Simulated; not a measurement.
Input file:

```yaml
crystal:
  periodic: [false, false, false]
  atoms:
    - {symbol: Br, position_ang: [0.000000, -0.053268, 0.029953]}
    - {symbol: H, position_ang: [0.000000, 3.275660, -3.450291]}
    - {symbol: H, position_ang: [0.000000, 0.947107, 1.075800]}
basis:
  gaussian: {orbitals: "6-31G*"}
total_charge: 1
magnetization: {spin_polarized: false}
hamiltonian: {pseudopotentials: {relativity: scalar}}
correlation: {method: ccsd_t, frozen_orbitals: {Br: 20}}
output: {forces: true}
```

```sh
$ dft run in.yaml --threads 1 --pin off --events-out ev --progress --plain --max-ram 2393MiB
```

(1) How does this run end?

Results:

(1) Refused. The input was made wrong on purpose (wrong frozen-orbital counts), so the run isn't a sound calculation of what was asked.
```
Error: "frozen_orbitals" has no count for H
```

The CCSD(T)/6-31G* run behind this (3 atoms in its input) lasted 0.06 s of wall time on one thread of Arm Neoverse V2. The host was shared with other jobs. The program was a development build.
